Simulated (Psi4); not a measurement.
**SiH4O2 (Si(OH)2H2) at HF/def2-SV(P) (density fitting)**

Aim: the adiabatic electron affinity of SiH4O2 (Si(OH)2H2) at HF/def2-SV(P) (density fitting), from 2 runs. 

Program for the calculation: Psi4 1.11.

1 further run of the same task is left out (it didn't finish).

**1. Starting point**

SiH4O2: 7 atoms, total charge 0, spin state singlet. As SMILES, `[H][Si]([H])(O)O`. Geometry: relaxed at GFN2-xTB. This is one conformer, not always the lowest. The run starts from this shape.

Bond lengths: Si1–O2 1.634 Å, Si1–O4 1.617 Å, O2–H3 0.951 Å, O4–H5 0.954 Å, Si1–H6 1.456 Å, Si1–H7 1.462 Å. Angles: O2–Si1–O4 105.5°, Si1–O2–H3 120.5°, O2–Si1–H6 111.7°, O2–Si1–H7 109.2°, O4–Si1–H6 106.2°, O4–Si1–H7 110.7°, Si1–O4–H5 119.4°, H6–Si1–H7 113.2°.

**2. A geometry optimisation at HF/def2-SV(P) (density fitting)**

run.py

```python
import psi4

psi4.set_memory('1600 MB')
psi4.set_num_threads(1)
psi4.set_output_file('psi4.out', False)

mol = psi4.geometry("""
0 1
Si    -0.252250     0.063680    -0.346570
O     -0.197710     0.044490     1.286260
H     -0.995730     0.127050     1.796570
O      1.284180    -0.072860    -0.831830
H      1.933660    -0.433900    -0.234220
H     -0.726770     1.342670    -0.855030
H     -1.045380    -1.071130    -0.815180
units angstrom
""")

options = {'geom_maxiter': 40}
psi4.set_options(options)

energy_value = psi4.optimize("scf/def2-SV(P)")
print(f'total energy {energy_value:.8f} hartree = {energy_value * 27.211386:.5f} eV')
print(mol.to_string(dtype='xyz', units='Angstrom'))
for k, v in sorted(psi4.core.scalar_variables().items()):
    print(f'{k:45s} {v:18.10f}')
```

Run with:

```bash
python run.py
```

psi4.out:

```text
Psi4 1.11 release

gradient() will perform analytic gradient computation.

   => Loading Basis Set <=

    Name: DEF2-SV(P)
    Role: ORBITAL
    Keyword: BASIS

         ---------------------------------------------------------
                                   SCF
                              RHF Reference
                        1 Threads,   1525 MiB Core
         ---------------------------------------------------------

  ==> Geometry <==

    Molecular point group: c1
    Full point group: C1

    Geometry (in Angstrom), charge = 0, multiplicity = 1:

       Center              X                  Y                   Z               Mass
    ------------   -----------------  -----------------  -----------------  -----------------
         SI          -0.400380552347     0.043488626468    -0.306942258958    27.976926534650
         O           -0.345840552347     0.024298626468     1.325887741042    15.994914619570
         H           -1.143860552347     0.106858626468     1.836197741042     1.007825032230
         O            1.136049447653    -0.093051373532    -0.792202258958    15.994914619570
         H            1.785529447653    -0.454091373532    -0.194592258958     1.007825032230
         H           -0.874900552347     1.322478626468    -0.815402258958     1.007825032230
         H           -1.193510552347    -1.091321373532    -0.775552258958     1.007825032230

  Running in c1 symmetry.

  Rotational constants: A =      0.73661  B =      0.26826  C =      0.21175 [cm^-1]
  Rotational constants: A =  22083.10920  B =   8042.10488  C =   6348.24858 [MHz]
  Nuclear repulsion =  122.218765821461602

  Charge       = 0
  Multiplicity = 1
  Electrons    = 34
  Nalpha       = 17
  Nbeta        = 17

  ==> Algorithm <==

  SCF Algorithm Type is DF.
  DIIS enabled.
  MOM disabled.
  Fractional occupation disabled.
  Guess Type is SAD.
  Energy threshold   = 1.00e-08
  Density threshold  = 1.00e-08
  Integral threshold = 1.00e-12

  ==> Primary Basis <==

  Basis Set: DEF2-SV(P)
    Blend: DEF2-SV(P)
    Number of shells: 28
    Number of basis functions: 54
    Number of Cartesian functions: 57
    Spherical Harmonics?: true
    Max angular momentum: 2

   => Loading Basis Set <=

    Name: (DEF2-SV(P) AUX)
    Role: JKFIT
    Keyword: DF_BASIS_SCF

  ==> Integral Setup <==

  DFHelper Memory: AOs need 0.009 GiB; user supplied 1.118 GiB.
  SCF_SUBTYPE=INCORE selected. In-core MEM_DF algorithm will be used.
  Using in-core AOs.

  ==> MemDFJK: Density-Fitted J/K Matrices <==

    J tasked:                   Yes
    K tasked:                   Yes
    wK tasked:                   No
    Memory [MiB]:              1144
    Algorithm:                 Core
    Schwarz Cutoff:           1E-12
    Mask sparsity (%):       0.2058
    Fitting Condition:        1E-10

   => Auxiliary Basis Set <=

  Basis Set: (DEF2-SV(P) AUX)
    Blend: DEF2-UNIVERSAL-JKFIT
    Number of shells: 112
    Number of basis functions: 354
    Number of Cartesian functions: 421
    Spherical Harmonics?: true
    Max angular momentum: 4

  Minimum eigenvalue in the overlap matrix is 1.7410605451E-02.
  Reciprocal condition number of the overlap matrix is 4.0273075420E-03.
    Using symmetric orthogonalization.

  ==> Pre-Iterations <==

  SCF Guess: Superposition of Atomic Densities via on-the-fly atomic UHF (no occupation information).

   -------------------------
    Irrep   Nso     Nmo
   -------------------------
     A         54      54
   -------------------------
    Total      54      54
   -------------------------

  ==> Iterations <==

                           Total Energy        Delta E     RMS |[F,P]|

   @DF-RHF iter SAD:  -440.05501389974313   -4.40055e+02   0.00000e+00
   @DF-RHF iter   1:  -440.69633148567419   -6.41318e-01   1.02879e-02 ADIIS/DIIS
   @DF-RHF iter   2:  -440.78999639350860   -9.36649e-02   6.23533e-03 ADIIS/DIIS
   @DF-RHF iter   3:  -440.83042340318872   -4.04270e-02   6.67268e-04 ADIIS/DIIS
   @DF-RHF iter   4:  -440.83131319824344   -8.89795e-04   9.13754e-05 DIIS
   @DF-RHF iter   5:  -440.83133493876119   -2.17405e-05   2.12893e-05 DIIS
   @DF-RHF iter   6:  -440.83133637327575   -1.43451e-06   6.65550e-06 DIIS
   @DF-RHF iter   7:  -440.83133647007355   -9.67978e-08   2.41299e-06 DIIS
   @DF-RHF iter   8:  -440.83133648342357   -1.33500e-08   5.95232e-07 DIIS
   @DF-RHF iter   9:  -440.83133648465741   -1.23384e-09   1.17965e-07 DIIS
   @DF-RHF iter  10:  -440.83133648471562   -5.82077e-11   2.33003e-08 DIIS
   @DF-RHF iter  11:  -440.83133648471687   -1.25056e-12   4.25497e-09 DIIS
  Energy and wave function converged.

  ==> Post-Iterations <==

    Orbital Energies [Eh]
    ---------------------

    Doubly Occupied:

       1A    -68.790562     2A    -20.549977     3A    -20.540002
       4A     -6.157133     5A     -4.269213     6A     -4.268226
       7A     -4.266895     8A     -1.343120     9A     -1.313817
      10A     -0.778596    11A     -0.714746    12A     -0.620098
      13A     -0.582494    14A     -0.547790    15A     -0.524519
      16A     -0.515862    17A     -0.445061

    Virtual:

      18A      0.165722    19A      0.183796    20A      0.213924
      21A      0.246142    22A      0.294997    23A      0.310140
      24A      0.355551    25A      0.472596    26A      0.605571
[... 8 lines of this table left out ...]
      51A      3.385757    52A      3.402133    53A      3.468882
      54A      3.579675

    Final Occupation by Irrep:
              A
    DOCC [    17 ]
    NA   [    17 ]
    NB   [    17 ]

  @DF-RHF Final Energy:  -440.83133648471687

   => Energetics <=

[... 2 lines left out ...]
    Two-Electron Energy =                 290.5938829152513563
[... 130 lines left out ...]
	Measures of convergence in internal coordinates in au.
[... 118 lines left out ...]
   @DF-RHF iter   2:  -440.83321676084569   -6.64077e-05   5.42342e-05 DIIS
[... 5 lines left out ...]
   @DF-RHF iter   8:  -440.83322464073791   -1.45519e-11   2.95739e-08 DIIS
[... 16 lines left out ...]
    One-Electron Energy =                -850.2969955529782737
[... 108 lines left out ...]
	                                 ==> Convergence Check <==
[... 88 lines left out ...]
   @DF-RHF iter   1:  -440.83328858821756    2.78911e-03   3.91466e-05 DIIS
[... 5 lines left out ...]
   @DF-RHF iter   7:  -440.83329309754498   -3.05249e-11   2.27490e-08 DIIS
[... 16 lines left out ...]
    Nuclear Repulsion Energy =            120.6475415402268681
[... 19 lines left out ...]
 Dipole Z            :          0.5941814           -0.0148841            0.5792973
[... 177 lines left out ...]
   @DF-RHF iter   0:  -440.83453915629525   -4.40835e+02   1.43873e-04
[... 5 lines left out ...]
   @DF-RHF iter   6:  -440.83330951999602   -3.19631e-10   5.60522e-08 DIIS
[... 16 lines left out ...]
    Nuclear Repulsion Energy =            120.6934736872046301
[... 19 lines left out ...]
 Dipole Z            :          0.6002417           -0.0174732            0.5827684
[... 177 lines left out ...]
   @DF-RHF iter   0:  -440.83464465055476   -4.40835e+02   2.83025e-04
[... 5 lines left out ...]
   @DF-RHF iter   6:  -440.83333757143794   -7.42943e-10   9.89564e-08 DIIS
[... 16 lines left out ...]
    Nuclear Repulsion Energy =            120.7505825801617050
[... 19 lines left out ...]
 Dipole Z            :          0.6052577           -0.0209087            0.5843490
[... 177 lines left out ...]
   @DF-RHF iter   0:  -440.83436996404629   -4.40834e+02   8.85637e-04
[... 5 lines left out ...]
   @DF-RHF iter   6:  -440.83340737929763   -6.09685e-09   2.70737e-07 DIIS
[... 13 lines left out ...]
  @DF-RHF Final Energy:  -440.83340737960475
[... 22 lines left out ...]
 Dipole Y            :          0.0039502           -0.3250192           -0.3210691
[... 176 lines left out ...]
                           Total Energy        Delta E     RMS |[F,P]|
[... 6 lines left out ...]
   @DF-RHF iter   5:  -440.83348058396706   -4.26482e-07   1.66371e-06 DIIS
[... 8 lines left out ...]
    Final Occupation by Irrep:
[... 27 lines left out ...]
 Dipole X            :          0.9653024           -1.4177628           -0.4524603
[... 100 lines left out ...]
	  Convergence Criteria     1.00e-06 *    3.00e-04 *             o    1.20e-03 *             o
[... 82 lines left out ...]
   @DF-RHF iter   4:  -440.83356230062117   -1.81911e-06   9.07351e-06 DIIS
[... 5 lines left out ...]
  Energy and wave function converged.
[... 16 lines left out ...]
    Total Energy =                       -440.8335626157309548
[... 113 lines left out ...]
	   Step    Total Energy     Delta E     Max Force     RMS Force      Max Disp      RMS Disp
[... 83 lines left out ...]
   @DF-RHF iter   3:  -440.83358996487840   -1.69835e-05   1.85955e-05 DIIS
[... 5 lines left out ...]
   @DF-RHF iter   9:  -440.83359096142914   -1.25056e-12   7.09908e-09 DIIS
[... 16 lines left out ...]
    Two-Electron Energy =                 288.8230024461665266
[... 109 lines left out ...]
	Measures of convergence in internal coordinates in au.
[... 87 lines left out ...]
   @DF-RHF iter   2:  -440.83359435301560   -1.66402e-05   2.93458e-05 DIIS
[... 5 lines left out ...]
   @DF-RHF iter   8:  -440.83359820398391   -9.09495e-13   6.61646e-09 DIIS
[... 16 lines left out ...]
    Two-Electron Energy =                 288.9104228290565288
[... 109 lines left out ...]
	Measures of convergence in internal coordinates in au.
[... 87 lines left out ...]
   @DF-RHF iter   2:  -440.83359888406909   -2.52005e-06   1.15467e-05 DIIS
[... 5 lines left out ...]
   @DF-RHF iter   8:  -440.83359947832020   -1.42109e-12   3.74490e-09 DIIS
[... 16 lines left out ...]
    Two-Electron Energy =                 288.9067411244250820
[... 109 lines left out ...]
	Measures of convergence in internal coordinates in au.
[... 87 lines left out ...]
   @DF-RHF iter   2:  -440.83359959075460   -6.10519e-07   5.68492e-06 DIIS
[... 5 lines left out ...]
  Energy and wave function converged.
[... 24 lines left out ...]
    Final Occupation by Irrep:
              A
    DOCC [    17 ]
    NA   [    17 ]
    NB   [    17 ]

  @DF-RHF Final Energy:  -440.83359973557850

   => Energetics <=

    Nuclear Repulsion Energy =            120.5854119114411276
    One-Electron Energy =                -850.3294094172597397
    Two-Electron Energy =                 288.9103977702400812
    Total Energy =                       -440.8335997355785025

Computation Completed

Properties will be evaluated at   0.000000,   0.000000,   0.000000 [a0]

Properties computed using the SCF density matrix

 Multipole Moments:

 ------------------------------------------------------------------------------------
     Multipole            Electronic (a.u.)      Nuclear  (a.u.)        Total (a.u.)
 ------------------------------------------------------------------------------------

 L = 1.  Multiply by 2.5417464519 to convert [e a0] to [Debye]
 Dipole X            :          0.9653530           -1.4162408           -0.4508877
 Dipole Y            :          0.0992444           -0.6737886           -0.5745442
 Dipole Z            :          0.6348149           -0.1677370            0.4670778
 Magnitude           :                                                    0.8669270

 ------------------------------------------------------------------------------------

	total time  =          0 seconds =       0.00 minutes

         ------------------------------------------------------------
                                   SCF GRAD
         ------------------------------------------------------------

  ==> Geometry <==

    Molecular point group: c1
    Full point group: C1

    Geometry (in Angstrom), charge = 0, multiplicity = 1:

       Center              X                  Y                   Z               Mass
    ------------   -----------------  -----------------  -----------------  -----------------
         SI          -0.383329539077     0.022649335746    -0.311812289676    27.976926534650
         O           -0.418205602483     0.102354919000     1.335129682477    15.994914619570
         H           -1.186228913365    -0.130479115989     1.838990418689     1.007825032230
         O            1.183566297206    -0.096649552368    -0.778737780207    15.994914619570
         H            1.785449079545    -0.675332006261    -0.328366347162     1.007825032230
         H           -0.922160142826     1.240338327918    -0.945713989499     1.007825032230
         H           -1.182774371996    -1.153814414435    -0.739435863139     1.007825032230

  Nuclear repulsion =  120.585411911441128

   => Auxiliary Basis Set <=

  Basis Set: (DEF2-SV(P) AUX)
    Blend: DEF2-UNIVERSAL-JKFIT
    Number of shells: 112
    Number of basis functions: 354
    Number of Cartesian functions: 421
    Spherical Harmonics?: true
    Max angular momentum: 4

  -Total Gradient:
     Atom            X                  Y                   Z
    ------   -----------------  -----------------  -----------------
       1        0.000021705004    -0.000004987863    -0.000003315551
       2        0.000053916788    -0.000028412779     0.000003107468
       3       -0.000039923016     0.000031745088    -0.000009446308
       4       -0.000001409370     0.000038067479     0.000033632025
       5       -0.000014021052    -0.000026362552    -0.000020555495
       6       -0.000025314232    -0.000009235477    -0.000002384900
       7        0.000005045875    -0.000000813896    -0.000001037239

	total time  =          0 seconds =       0.00 minutes

    			-----------------------------------------

    			 OPTKING 3.0: for geometry optimizations

    			        with contributions from

    			-----------------------------------------

	                            ===> Fragment 1 <==

	 Z (Atomic Numbers)          Masses                          Geom
	      14.000000            27.976927         -0.72438784  0.04280104 -0.58923983
	       8.000000            15.994915         -0.79029405  0.19342276  2.52302944
	       1.000000             1.007825         -2.24164777 -0.24656979  3.47518824
	       8.000000            15.994915          2.23661615 -0.18264118 -1.47160113
	       1.000000             1.007825          3.37400977 -1.27619254 -0.62052246
	       1.000000             1.007825         -1.74263011  2.34389974 -1.78714043
	       1.000000             1.007825         -2.23511963 -2.18039324 -1.39733127

	 - Coordinate -           - BOHR/RAD -       - ANG/DEG -
	 R(1,2)           =         3.116609           1.649238
	 R(1,4)           =         3.097891           1.639333
	 R(1,6)           =         2.786905           1.474767
[... 16 lines of this table left out ...]
	 D(5,4,1,7)       =        -1.318567         -75.548351

	        --- Internal Coordinate Step in ANG or DEG, aJ/ANG or AJ/DEG ---
	-------------------------------------------------------------------------------
	           Coordinate      Previous         Force          Change          New
	           ----------      --------        ------          ------        ------
	               R(1,2)       1.64924        0.00005        0.00005       1.64928
	               R(1,4)       1.63933        0.00016       -0.00006       1.63927
	               R(1,6)       1.47477       -0.00002       -0.00001       1.47476
[... 16 lines of this table left out ...]
	           D(5,4,1,7)     -75.54835       -0.00000       -0.03778     -75.58613
	-------------------------------------------------------------------------------

	                                 ==> Convergence Check <==

	Measures of convergence in internal coordinates in au.

	Criteria marked as inactive (o), active & met (*), and active & unmet ( ).

	----------------------------------------------------------------------------------------------
	   Step    Total Energy     Delta E     Max Force     RMS Force      Max Disp      RMS Disp
	----------------------------------------------------------------------------------------------
	  Convergence Criteria     1.00e-06 *    3.00e-04 *             o    1.20e-03 *             o
	----------------------------------------------------------------------------------------------
	    12    -440.83359974   -2.57e-07 *    3.72e-05 *    1.70e-05 o    3.54e-03      1.40e-03 o  ~
	----------------------------------------------------------------------------------------------

Next Geometry in Ang
	Fragment 1 (Ang)

	   Si  -0.3833973975   0.0228961433  -0.3118836022
	    O  -0.4185322414   0.1030939197   1.3350745648
	    H  -1.1857982575  -0.1319662165   1.8390151653
	    O   1.1833890993  -0.0969186532  -0.7788228313
	    H   1.7855950302  -0.6749763161  -0.3280738849
	    H  -0.9215807055   1.2404683134  -0.9465443336
	    H  -1.1833587205  -1.1535296971  -0.7387112467

    Final optimized geometry and variables:
    Molecular point group: c1
    Full point group: C1

    Geometry (in Angstrom), charge = 0, multiplicity = 1:

    SI          -0.383329539077     0.022649335746    -0.311812289676
    O           -0.418205602483     0.102354919000     1.335129682477
    H           -1.186228913365    -0.130479115989     1.838990418689
    O            1.183566297206    -0.096649552368    -0.778737780207
    H            1.785449079545    -0.675332006261    -0.328366347162
    H           -0.922160142826     1.240338327918    -0.945713989499
    H           -1.182774371996    -1.153814414435    -0.739435863139

[set-up sections that repeat, and orbital energies of the middle runs, are left out above]
```

The script printed:

```text
Optimizer: Optimization complete!
total energy -440.83359974 hartree = -11995.69324 eV
7
0 1 H4O2Si
Si                   -0.383329539077     0.022649335746    -0.311812289676
O                    -0.418205602483     0.102354919000     1.335129682477
H                    -1.186228913365    -0.130479115989     1.838990418689
O                     1.183566297206    -0.096649552368    -0.778737780207
H                     1.785449079545    -0.675332006261    -0.328366347162
H                    -0.922160142826     1.240338327918    -0.945713989499
H                    -1.182774371996    -1.153814414435    -0.739435863139

CURRENT ENERGY                                   -440.8335997356
CURRENT REFERENCE ENERGY                         -440.8335997356
DD SOLVATION ENERGY                                 0.0000000000
HF KINETIC ENERGY                                 440.4870090876
HF POTENTIAL ENERGY                              -881.3206088232
HF TOTAL ENERGY                                  -440.8335997356
HF VIRIAL RATIO                                     2.0007868351
NUCLEAR REPULSION ENERGY                          120.5854119114
ONE-ELECTRON ENERGY                              -850.3294094173
OPTIMIZATION ITERATIONS                            12.0000000000
PCM POLARIZATION ENERGY                             0.0000000000
PE ENERGY                                           0.0000000000
SCF ITERATION ENERGY                             -440.8335997356
SCF ITERATIONS                                      7.0000000000
SCF TOTAL ENERGY                                 -440.8335997356
TWO-ELECTRON ENERGY                               288.9103977702
```

Wall time 5.1 s (1 thread of AMD EPYC 9R45 (Zen 5), shared host); peak memory 0.23 GiB.

The path in brief:

| step | energy from the first frame kept (eV) | largest force (eV/Å) |
| --- | --- | --- |
| 0 | 0.0000 | 1.1697 |
| 1 | -0.0514 | 0.1207 |
| 2 | -0.0532 | 0.0630 |
| 3 | -0.0537 | 0.0331 |
| 4 | -0.0545 | 0.0427 |
| 5 | -0.0564 | 0.1408 |
| 6 | -0.0583 | 0.1813 |
| 7 | -0.0606 | 0.1105 |
| 8 | -0.0613 | 0.0554 |
| 9 | -0.0615 | 0.0153 |
| 10 | -0.0616 | 0.0063 |
| 11 | -0.0616 | 0.0031 |

After the run. Bond lengths: Si1–O2 1.649 Å, Si1–O4 1.639 Å, O2–H3 0.948 Å, O4–H5 0.949 Å, Si1–H6 1.475 Å, Si1–H7 1.485 Å. Angles: O2–Si1–O4 107.9°, Si1–O2–H3 122.4°, O2–Si1–H6 112.4°, O2–Si1–H7 108.3°, O4–Si1–H6 106.7°, O4–Si1–H7 112.0°, Si1–O4–H5 121.0°, H6–Si1–H7 109.5°.

[end of part 1 of 2]
